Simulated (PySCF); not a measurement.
## Gas-phase deprotonation enthalpies (298 K, kJ/mol) at the best site tried

These are calculated values, ωB97X-D3(BJ)/ma-def2-TZVP in PySCF (grid level 2) at geometries from PBE0-D3(BJ)/ma-def2-SVP. The prefix ma- adds one diffuse s and one diffuse p function on all atoms but H. ωB97X-D3(BJ) is ωB97X-V with D3(BJ) in place of VV10. Enthalpies at 298.15 K use unscaled PBE0-D3(BJ)/ma-def2-SVP harmonic frequencies.

```
                                  molecule  value  site or products
                     O=C(O)C(=O)O (C2H2O4)   1379   O=C([O-])C(=O)O
                             [SeH2] (H2Se)   1438            [SeH]-
         propionic acid, CCC(=O)O (C3H6O2)   1458       CCC(=O)[O-]
            dibromomethane, BrCBr (CH2Br2)   1566         Br[CH-]Br
           allyl chloride, C=CCCl (C3H5Cl)   1601        C=C[CH-]Cl
1,4-difluorobenzene, Fc1ccc(F)cc1 (C6H4F2)   1612   Fc1[c-]cc(F)cc1
                  hydroxylamine, NO (H3NO)   1619             N[O-]
                thiophene, c1ccsc1 (C4H4S)   1622        [c-]1cccs1
                           BC(=C)C (C3H7B)   1629      BC(=C)[CH2-]
             methylsilane, C[SiH3] (CH6Si)   1651      [CH2-][SiH3]
           methylene fluoride, FCF (CH2F2)   1671           F[CH-]F
```

Gas phase, one low conformer a species, no spin-orbit coupling; the best conformer of a species may have been missed, which can turn small differences round.

Run times: 11 timed runs behind this (inputs of 3 to 12 atoms) took 35 s to 19 min of wall time each (median 2.8 min), on one thread of various AMD EPYC, Arm Neoverse and Intel Xeon processors. The hosts were shared with other jobs.
